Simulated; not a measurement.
Input file:

```yaml
crystal:
  periodic: [false, false, false]
  atoms:
    - {symbol: Co, position_ang: [0.000000, -0.043234, 0.323378]}
    - {symbol: O, position_ang: [0.000000, 0.073109, -1.241595]}
    - {symbol: H, position_ang: [0.000000, 1.367368, 0.800755]}
basis:
  gaussian: {orbitals: def2-SVP}
magnetization: {spin_polarized: true, initial_magnetization: 0}
correlation: {method: ccsdt_q, electrons: outside_noble_gas}
```

```sh
$ dft run in.yaml --threads 1 --pin off --events-out ev --progress --plain --max-ram 2393MiB
```

The program prints:

```
923 factors; integrals over basis functions are off by at most 2.0e-7 eV
mean field evaluation 1: about -39622.6819 eV, gradient 2.7e1 eV
mean field evaluation 2: about -39622.8163 eV, gradient 2.7e1 eV
mean field evaluation 4: about -39626.5781 eV, gradient 6.8e0 eV
mean field evaluation 8: about -39627.3778 eV, gradient 7.3e-1 eV
mean field evaluation 16: about -39627.4203 eV, gradient 9.9e-4 eV
mean field evaluation 32: about -39630.5145 eV, gradient 5.0e-1 eV
mean field evaluation 64: about -39630.9273 eV, gradient 5.0e-6 eV
mean field evaluation 96: about -39630.9268 eV, gradient 4.2e-1 eV
mean field evaluation 128: about -39630.9239 eV, gradient 6.1e-1 eV
mean field evaluation 160: about -39625.5084 eV, gradient 2.4e0 eV
...
mean field -39630.92725019 eV, -1456.4097136371 hartree, gradient 2.0e-9 eV, S^2 1.873277; 71 other end points of the search recorded, 0 dependent functions left out
determinant -39630.92725019 eV, -1456.4097136371 hartree, with singles and doubles -39641.93540109 eV, -1456.8142557210 hartree
determinant -39630.85563612 eV, -1456.4070818686 hartree, with singles and doubles -39641.85774021 eV, -1456.8114017366 hartree
determinant -39630.73597449 eV, -1456.4026843847 hartree, with singles and doubles -39641.88661390 eV, -1456.8124628251 hartree
determinant -39630.72562008 eV, -1456.4023038675 hartree, with singles and doubles -39642.03367453 eV, -1456.8178672036 hartree
determinant -39630.69860373 eV, -1456.4013110349 hartree, with singles and doubles -39641.61327637 eV, -1456.8024178560 hartree
determinant -39630.69284660 eV, -1456.4010994643 hartree, with singles and doubles -39641.54727402 eV, -1456.7999923145 hartree
determinant -39630.69243273 eV, -1456.4010842547 hartree, with singles and doubles -39641.75242135 eV, -1456.8075313397 hartree
determinant -39630.49201596 eV, -1456.3937190741 hartree, with singles and doubles -39641.80125859 eV, -1456.8093260751 hartree
determinant -39630.40454892 eV, -1456.3905047199 hartree, with singles and doubles -39641.20550239 eV, -1456.7874324388 hartree
determinant -39630.36463492 eV, -1456.3890379075 hartree, with singles and doubles -39641.60649963 eV, -1456.8021688155 hartree
determinant -39630.33459371 eV, -1456.3879339132 hartree, with singles and doubles -39641.78940970 eV, -1456.8088906367 hartree
determinant -39630.29632827 eV, -1456.3865276843 hartree, with singles and doubles -39641.46915198 eV, -1456.7971213823 hartree
determinant -39630.26027228 eV, -1456.3852026512 hartree, with singles and doubles -39641.25688718 eV, -1456.7893207948 hartree
determinant -39630.19815101 eV, -1456.3829197364 hartree, with singles and doubles -39640.86583141 eV, -1456.7749497605 hartree
determinant -39629.95885886 eV, -1456.3741259123 hartree, with singles and doubles -39640.49819577 eV, -1456.7614393997 hartree
determinant -39629.85538001 eV, -1456.3703231345 hartree, with singles and doubles -39640.37444100 eV, -1456.7568914959 hartree
determinant -39629.81385315 eV, -1456.3687970508 hartree, with singles and doubles -39641.05073148 eV, -1456.7817447125 hartree
determinant -39629.65226355 eV, -1456.3628587424 hartree, with singles and doubles -39640.15586346 eV, -1456.7488589196 hartree
determinant -39629.63185041 eV, -1456.3621085734 hartree, with singles and doubles -39639.65249329 eV, -1456.7303604068 hartree
determinant -39629.53924264 eV, -1456.3587053006 hartree, with singles and doubles -39641.35330320 eV, -1456.7928640182 hartree
...
determinant -39629.15650346 eV, -1456.3446398953 hartree, with singles and doubles -39639.80707129 eV, -1456.7360410435 hartree
determinant -39629.04430041 eV, -1456.3405165091 hartree, with singles and doubles -39639.03132879 eV, -1456.7075330325 hartree
determinant -39628.93390199 eV, -1456.3364594418 hartree, with singles and doubles -39638.90882401 eV, -1456.7030310651 hartree
determinant -39628.90635074 eV, -1456.3354469523 hartree, with singles and doubles -39638.73521361 eV, -1456.6966510005 hartree
determinant -39628.77212154 eV, -1456.3305141200 hartree, with singles and doubles -39641.17873452 eV, -1456.7864487376 hartree
determinant -39628.74267419 eV, -1456.3294319500 hartree, with singles and doubles -39642.13358972 eV, -1456.8215390191 hartree
determinant -39628.40301519 eV, -1456.3169497117 hartree, with singles and doubles -39641.92865799 eV, -1456.8140079167 hartree
determinant -39628.33087895 eV, -1456.3142987540 hartree, with singles and doubles -39637.98391425 eV, -1456.6690412584 hartree
determinant -39628.30043204 eV, -1456.3131798505 hartree, with singles and doubles -39641.33196813 eV, -1456.7920799689 hartree
determinant -39628.26718213 eV, -1456.3119579390 hartree, with singles and doubles -39637.99284347 eV, -1456.6693694009 hartree
determinant -39628.25885058 eV, -1456.3116517601 hartree, with singles and doubles -39641.73263375 eV, -1456.8068041589 hartree
determinant -39628.14521740 eV, -1456.3074758178 hartree, with singles and doubles -39641.27938832 eV, -1456.7901476967 hartree
determinant -39628.14274063 eV, -1456.3073847982 hartree, with singles and doubles -39637.55006157 eV, -1456.6530974664 hartree
determinant -39628.12342100 eV, -1456.3066748148 hartree, with singles and doubles -39638.48547948 eV, -1456.6874734405 hartree
determinant -39628.11449287 eV, -1456.3063467121 hartree, with singles and doubles -39641.16968632 eV, -1456.7861162223 hartree
determinant -39628.01627466 eV, -1456.3027372597 hartree, with singles and doubles -39637.66433812 eV, -1456.6572970520 hartree
determinant -39627.87870466 eV, -1456.2976816552 hartree, with singles and doubles -39638.01434933 eV, -1456.6701597266 hartree
determinant -39627.84622264 eV, -1456.2964879631 hartree, with singles and doubles -39641.12018214 eV, -1456.7842969772 hartree
determinant -39627.61817825 eV, -1456.2881074863 hartree, with singles and doubles -39637.01000584 eV, -1456.6332507844 hartree
determinant -39627.42031849 eV, -1456.2808362742 hartree, with singles and doubles -39641.55527057 eV, -1456.8002861823 hartree
determinant -39630.92725019 eV, -1456.4097136371 hartree, with singles and doubles -39642.24025370 eV, -1456.8254588478 hartree
determinant -39630.85563612 eV, -1456.4070818686 hartree, with singles and doubles -39642.11105415 eV, -1456.8207108522 hartree
determinant -39630.73597449 eV, -1456.4026843847 hartree, with singles and doubles -39642.21471850 eV, -1456.8245204466 hartree
determinant -39630.72562008 eV, -1456.4023038675 hartree, with singles and doubles -39642.31132877 eV, -1456.8280708084 hartree
determinant -39630.69860373 eV, -1456.4013110349 hartree, with singles and doubles -39641.97420974 eV, -1456.8156819129 hartree
determinant -39630.69243273 eV, -1456.4010842547 hartree, with singles and doubles -39642.11451615 eV, -1456.8208380781 hartree
determinant -39630.49201596 eV, -1456.3937190741 hartree, with no singles and doubles
determinant -39630.36463492 eV, -1456.3890379075 hartree, with singles and doubles -39642.07339435 eV, -1456.8193268799 hartree
determinant -39630.33459371 eV, -1456.3879339132 hartree, with singles and doubles -39642.15453766 eV, -1456.8223088416 hartree
determinant -39628.74267419 eV, -1456.3294319500 hartree, with singles and doubles -39642.22065564 eV, -1456.8247386324 hartree
determinant -39628.40301519 eV, -1456.3169497117 hartree, with singles and doubles -39642.01175361 eV, -1456.8170616245 hartree
determinant -39628.25885058 eV, -1456.3116517601 hartree, with singles and doubles -39641.76973606 eV, -1456.8081676437 hartree
10 core orbitals not correlated: weight in the atoms' cores, before any rotation towards them, 0.999 or more for the frozen orbitals, at most 0.001 for the correlated occupied ones
reference -39628.74267419 eV, -1456.3294319500 hartree; 8, 8 occupied and 32, 32 virtual orbitals, 923 factors
second order -13.90415597 eV of doubles, -0.00000000 eV of singles
...
cycle  60  -14.51591995 eV  change   -1.7e-5 eV  update   1.9e-4
cycle  61  -14.51591531 eV  change    4.6e-6 eV  update   1.9e-4
cycle  62  -14.51594035 eV  change   -2.5e-5 eV  update   1.9e-4
cycle  63  -14.51592973 eV  change    1.1e-5 eV  update   1.9e-4
cycle  64  -14.51594541 eV  change   -1.6e-5 eV  update   1.9e-4
cycle  65  -14.51594250 eV  change    2.9e-6 eV  update   1.9e-4
cycle  66  -14.51595076 eV  change   -8.3e-6 eV  update   1.9e-4
cycle  67  -14.51597249 eV  change   -2.2e-5 eV  update   1.9e-4
cycle  68  -14.51595841 eV  change    1.4e-5 eV  update   1.8e-4
cycle  69  -14.51596726 eV  change   -8.8e-6 eV  update   1.9e-4
Error: single precision cannot finish the run: it stalls above its thresholds, at an estimated distance of 1.894e-4 from the root and an estimated energy error of 7.7e-5 eV; in double precision it needs 2.45 GiB of memory by its plan, which may be too low or too high, and 2.33 GiB are given
refused for memory
```

The run gave no result to rely on (out of memory).

Ran on 1 thread of Arm Neoverse V1, shared host: 6.8 min wall, 1.4 GiB peak host memory.
